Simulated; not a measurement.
Input for the program: U-CCSD(T)/def2-TZVPPD on NaCl, a point of a bond scan (R = 1.890 Å). Files ending in .json are basis or fitting sets from the Basis Set Exchange.

Input:
```yaml
crystal:
  periodic: [false, false, false]
  atoms:
    - {symbol: Na, position_ang: [-0.00000000, -0.00000000, -1.43463971]}
    - {symbol: Cl, position_ang: [0.00000000, 0.00000000, 0.45570909]}
basis:
  gaussian:
    orbitals: def2-TZVPPD.json
correlation: {method: ccsd_t, electrons: outside_noble_gas}
scf: {omitted_lower_state_checks: [cluster_reference]}
magnetization: {spin_polarized: true, initial_magnetization: 0}
```

The log:

```
Functional definition: HF
[...]
these checks for a lower state are left out or cut short: cluster_reference
integrals: 0.11 GiB planned
612 factors; integrals over basis functions are off by at most 1.1e-3 eV
mean field: 0.22 GiB planned
mean field evaluation 1: about -16907.6633 eV, gradient 1.3e1 eV
mean field evaluation 2: about -16907.6678 eV, gradient 1.3e1 eV
mean field evaluation 4: about -16908.5951 eV, gradient 4.7e-1 eV
mean field evaluation 8: about -16908.5984 eV, gradient 2.7e-4 eV
mean field -16908.59839447 eV, -621.3795299371 hartree, gradient 2.2e-6 eV, S^2 0.000000; 0 other end points of the search recorded, 0 dependent functions left out
10 core orbitals not correlated
reference -16908.59839447 eV, -621.3795299371 hartree; 4, 4 occupied and 72, 72 virtual orbitals, 612 factors
second order -5.49605612 eV of doubles, -0.00000000 eV of singles
coupled cluster: 0.29 GiB planned
cycle   1  -5.83657002 eV  change   -3.4e-1 eV  update   3.6e-2
cycle   2  -5.93943365 eV  change   -1.0e-1 eV  update   9.8e-3
cycle   3  -5.95043718 eV  change   -1.1e-2 eV  update   3.8e-3
cycle   4  -5.94972194 eV  change    7.2e-4 eV  update   1.1e-3
cycle   5  -5.94944252 eV  change    2.8e-4 eV  update   5.1e-4
cycle   6  -5.94942648 eV  change    1.6e-5 eV  update   2.0e-4
cycle   7  -5.94941530 eV  change    1.1e-5 eV  update   6.3e-5
cycle   8  -5.94942031 eV  change   -5.0e-6 eV  update   2.1e-5
cycle   9  -5.94942415 eV  change   -3.8e-6 eV  update   6.9e-6
perturbative correction -0.23152813 eV, -0.0085085020 hartree
Total energy: -16914.77934675 eV, -621.6066757440 hartree
Checks for a lower state left out: cluster_reference
```

The run converged.

Cost: around 4 core-seconds (rough).
